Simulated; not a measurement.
Input:

```yaml
crystal:
  periodic: [false, false, false]
  atoms:
    - { symbol: Si, position_ang: [0.0, 0.0, 0.0] }
    - { symbol: O, position_ang: [0.0, 0.0, 2.03] }
    - { symbol: H, position_ang: [-0.9095, -0.2814, 2.3671] }
    - { symbol: Cl, position_ang: [2.0086, 0.0, -0.7093] }
    - { symbol: H, position_ang: [-0.6877, 1.1914, -0.4862] }
    - { symbol: H, position_ang: [-0.6877, -1.1914, -0.4862] }
    - { symbol: H, position_ang: [0.923, 1.392, 0.555] }
    - { symbol: H, position_ang: [0.7233, 1.0908, 1.4744] }
basis:
  gaussian: { orbitals: def2-SVP }
hamiltonian:
  xc: pbe0
relax:
  f_tol: 0.15
  max_steps: 25
  restrain:
    - { distance: [0, 6], at: 1.46, k: 30.0 }
    - { distance: [7, 1], at: 1.01, k: 30.0 }
    - { distance: [0, 1], at: 2.88, k: 30.0 }
    - { distance: [7, 6], at: 1.86, k: 30.0 }
```

Launched with:

```bash
$ dft run input.yaml --threads 1 --pin off --max-ram 2048MiB --backend cpu --events-out ev --progress --plain --runs-dir out
```

Hardware: 1 thread of Arm Neoverse V2 (shared host).

Question: Roughly how long does this run take, and how much memory?

Answer: 48 s, with a peak of 0.16 GiB, for 24 ionic steps.
